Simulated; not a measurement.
Input file:

```yaml
crystal:
  periodic: [false, false, false]
  atoms:
    - {symbol: Si, position_ang: [0.000000, 0.000000, 0.000000]}
    - {symbol: H, position_ang: [0.000000, 0.000000, 1.250000]}
basis:
  gaussian: {orbitals: "6-31G*"}
total_charge: -1
magnetization: {spin_polarized: true, initial_magnetization: 0}
correlation: {method: bccd, electrons: all}
scf: {omitted_lower_state_checks: [cluster_reference]}
```

```sh
$ dft run in.yaml --threads 1 --pin off --events-out ev --progress --plain --max-ram 2393MiB
```

(1) Roughly how long does this take on 1 thread of Arm Neoverse V1, shared host, and how much host memory?

```
these checks for a lower state are left out or cut short: cluster_reference
197 factors; integrals over basis functions are off by at most 5.8e-4 eV
mean field evaluation 1: about -7872.5849 eV, gradient 6.9e0 eV
mean field evaluation 2: about -7872.5854 eV, gradient 6.9e0 eV
mean field evaluation 4: about -7873.1323 eV, gradient 4.6e-1 eV
mean field evaluation 8: about -7873.1356 eV, gradient 6.4e-6 eV
mean field evaluation 16: about -7873.1193 eV, gradient 3.8e-1 eV
mean field evaluation 32: about -7874.2383 eV, gradient 1.0e-6 eV
mean field evaluation 64: about -7874.2383 eV, gradient 9.5e-6 eV
mean field -7874.23830733 eV, -289.3729204441 hartree, gradient 9.7e-7 eV, S^2 1.010871; 8 other end points of the search recorded, 0 dependent functions left out
reference -7874.23830733 eV, -289.3729204441 hartree; 8, 8 occupied and 13, 13 virtual orbitals, 197 factors
second order -1.79859996 eV of doubles, -0.00000000 eV of singles
cycle   1  -2.14028119 eV  change   -3.4e-1 eV  update   5.4e-2
cycle   2  -2.28731861 eV  change   -1.5e-1 eV  update   2.9e-2
cycle   3  -2.31405511 eV  change   -2.7e-2 eV  update   2.2e-2
cycle   4  -2.39208489 eV  change   -7.8e-2 eV  update   1.8e-2
cycle   5  -2.41653744 eV  change   -2.4e-2 eV  update   7.1e-3
cycle   6  -2.41795450 eV  change   -1.4e-3 eV  update   1.6e-3
cycle   7  -2.42117538 eV  change   -3.2e-3 eV  update   5.3e-4
cycle   8  -2.41994496 eV  change    1.2e-3 eV  update   2.1e-4
cycle   9  -2.42019263 eV  change   -2.5e-4 eV  update   5.8e-5
cycle  10  -2.42016614 eV  change    2.6e-5 eV  update   1.2e-5
cycle  11  -2.42019137 eV  change   -2.5e-5 eV  update   4.6e-6
cycle  12  -2.42018324 eV  change    8.1e-6 eV  update   1.4e-6
WARN: the results are in doubt because among natural orbitals full CI differs from the method by +0.967 eV
Total energy: -7876.65849057 eV, -289.4618605375 hartree
In doubt: among natural orbitals full CI differs from the method by +0.967 eV
Checks for a lower state left out: cluster_reference
```

Answers

(1) 0.96 s wall and 0.14 GiB.
